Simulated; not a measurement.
# C2H5FO2: rigid torsion scan, by script

The task is a rigid torsion scan, for C2H5FO2. SMILES: OCC(O)F.

Program: an electronic-structure code, driven from Python. Level of theory: PBE0/def2-SVP. These are calculated values, not measurements.

### Step 1. The structure

Bond lengths: O1–C2 1.369 Å, C2–C3 1.507 Å, C3–O4 1.443 Å, C3–F5 1.335 Å, O1–H6 1.006 Å, C2–H7 1.099 Å, C2–H8 1.065 Å, C3–H9 1.139 Å, O4–H10 0.972 Å. Angles: O1–C2–C3 110.9°, O1–C2–H7 107.0°, O1–C2–H8 110.3°, C3–C2–H7 109.2°, C3–C2–H8 109.5°, H7–C2–H8 109.9°, C2–O1–H6 109.3°, C2–C3–O4 113.9°, C2–C3–F5 112.2°, C2–C3–H9 112.8°, O4–C3–F5 105.6°, O4–C3–H9 106.8°, F5–C3–H9 104.9°, C3–O4–H10 100.5°.

No structure file is read: the coordinates are typed or built in the script.

### Step 2. The script

Input file torsion_c2h5fo2.py:

```python
import dft as az
from ase import Atoms


def main() -> None:
    atoms = Atoms(["O", "C", "C", "O", "F", "H", "H", "H", "H", "H"], positions=[
        (-1.5295, -0.2852, -0.6321),
        (-0.5021, -0.8608, 0.066),
        (0.5592, 0.1565, 0.3981),
        (1.0088, 0.9235, -0.7381),
        (0.1355, 1.0528, 1.2915),
        (-1.1562, 0.3897, -1.2776),
        (-0.0685, -1.6371, -0.5806),
        (-0.8669, -1.2996, 0.9651),
        (1.4863, -0.309, 0.8677),
        (1.0164, 1.818, -0.3569),
    ])

    first = (
        az.Crystal.molecule_from_ase(atoms).calculation()
        .basis(gaussian="def2-SVP")
        .functional("PBE0")
        .relax(force_tolerance=0.02, max_steps=80)
    )
    atoms.positions = first.run(threads=1).report["positions_ang"]

    start = atoms.get_dihedral(2, 1, 0, 5)
    energies = {}
    for turn in range(0, 360, 40):
        turned = atoms.copy()
        turned.set_dihedral(2, 1, 0, 5, start + turn, indices=[0, 5])
        calculation = (
            az.Crystal.molecule_from_ase(turned).calculation()
            .basis(gaussian="def2-SVP")
            .functional("PBE0")
        )
        energies[round((start + turn) % 360)] = calculation.run(threads=1).report["free_energy_ev"]
    floor = min(energies.values())
    print("dihedral C2-C1-O0-H5 (deg)   E - E(min) (eV)")
    for angle, e in sorted(energies.items()):
        print(f"{angle:8d} {(e - floor):14.3f}  " + "#" * int(30 * (e - floor) / max(max(energies.values()) - floor, 1e-9)))


if __name__ == "__main__":
    main()
```

### Step 3. The calls as engine input

The engine receives this input (first run):

```yaml
crystal:
  periodic: [false, false, false]
  atoms:
    - { symbol: O, position_ang: [-1.5295, -0.2852, -0.6321] }
    - { symbol: C, position_ang: [-0.5021, -0.8608, 0.066] }
    - { symbol: C, position_ang: [0.5592, 0.1565, 0.3981] }
    - { symbol: O, position_ang: [1.0088, 0.9235, -0.7381] }
    - { symbol: F, position_ang: [0.1355, 1.0528, 1.2915] }
    - { symbol: H, position_ang: [-1.1562, 0.3897, -1.2776] }
    - { symbol: H, position_ang: [-0.0685, -1.6371, -0.5806] }
    - { symbol: H, position_ang: [-0.8669, -1.2996, 0.9651] }
    - { symbol: H, position_ang: [1.4863, -0.309, 0.8677] }
    - { symbol: H, position_ang: [1.0164, 1.818, -0.3569] }
basis:
  gaussian:
    orbitals: def2-SVP
hamiltonian:
  xc: pbe0
relax:
  f_tol: 0.02
  max_steps: 80
```

### Step 4. Running it

Launch:

```sh
> python torsion_c2h5fo2.py
```

What it wrote:

```text
dihedral C2-C1-O0-H5 (deg)   E - E(min) (eV)
       4          0.096  ###########
      44          0.000
      84          0.101  ###########
     124          0.237  ###########################
     164          0.258  ##############################
     204          0.257  #############################
     244          0.247  ############################
     284          0.166  ###################
     324          0.135  ###############
```

Run time: 61 s. Hardware: 1 thread of Arm Neoverse V2, shared host; peak memory 0.26 GiB.

### Step 5. The relaxation of run 0, step by step

Step by step:

| step | energy from step 1 (eV) | largest force component (eV/Å) |
| --- | --- | --- |
| 1 | 0.0000 | 2.8375 |
| 2 | -0.2662 | 1.2350 |
| 3 | -0.3196 | 0.7146 |
| 4 | -0.3508 | 0.4458 |
| 5 | -0.3219 | 1.7897 |
| 6 | -0.3708 | 0.2412 |
| 7 | -0.3794 | 0.1288 |
| 8 | -0.3504 | 0.4651 |
| 9 | -0.3810 | 0.1633 |
| 10 | -0.3814 | 0.0453 |
| 11 | -0.3815 | 0.0047 |

Step 1 is the start. Steps 5, 8 were tried and not accepted.

Before: Bond lengths: O1–C2 1.369 Å, C2–C3 1.507 Å, C3–O4 1.443 Å, C3–F5 1.335 Å, O1–H6 1.006 Å, C2–H7 1.099 Å, C2–H8 1.065 Å, C3–H9 1.139 Å, O4–H10 0.972 Å. Angles: O1–C2–C3 110.9°, O1–C2–H7 107.0°, O1–C2–H8 110.3°, C3–C2–H7 109.2°, C3–C2–H8 109.5°, H7–C2–H8 109.9°, C2–O1–H6 109.3°, C2–C3–O4 113.9°, C2–C3–F5 112.2°, C2–C3–H9 112.8°, O4–C3–F5 105.6°, O4–C3–H9 106.8°, F5–C3–H9 104.9°, C3–O4–H10 100.5°.

After: Bond lengths: O1–C2 1.391 Å, C2–C3 1.514 Å, C3–O4 1.378 Å, C3–F5 1.374 Å, O1–H6 0.966 Å, C2–H7 1.110 Å, C2–H8 1.101 Å, C3–H9 1.109 Å, O4–H10 0.964 Å. Angles: O1–C2–C3 111.9°, O1–C2–H7 112.8°, O1–C2–H8 108.6°, C3–C2–H7 107.3°, C3–C2–H8 108.6°, H7–C2–H8 107.4°, C2–O1–H6 106.3°, C2–C3–O4 107.1°, C2–C3–F5 110.6°, C2–C3–H9 111.2°, O4–C3–F5 109.4°, O4–C3–H9 112.3°, F5–C3–H9 106.3°, C3–O4–H10 109.1°.

Run 0 is this relaxation; the runs after it count from 1.

### Step 6. Run by run

From the records of these 9 runs:

```
run  turn (°)  energy from run 1 (eV)  SCF cycles  CPU time (s)
  1         0                  0.0000          18           2.4
  2        40                  0.1012          18           2.4
  3        80                  0.2370          17           2.2
  4       120                  0.2581          17           2.2
  5       160                  0.2565          17           2.2
  6       200                  0.2475          17           2.2
  7       240                  0.1662          17           2.2
  8       280                  0.1345          17           2.2
  9       320                  0.0962          17           2.3
```

### Step 7. Summary of results

| quantity | value |
| --- | --- |
| runs compared | 9 |
| range of energy | 0.258 eV |
| lowest point, turn (°) | 0 |

The lowest point is at 44° and the highest at 164°, 0.258 eV (24.9 kJ/mol) above it, with the rest of the molecule held. Run 0: After 8 moves the largest shift is 0.417 Å, of atom 10 (H). The scan is rigid and the energies are electronic, in a modest basis. With rigid groups the curve can differ much from the relaxed path, the start wasn't checked as a minimum of this torsion, and equivalent turns needn't return to the same energy.
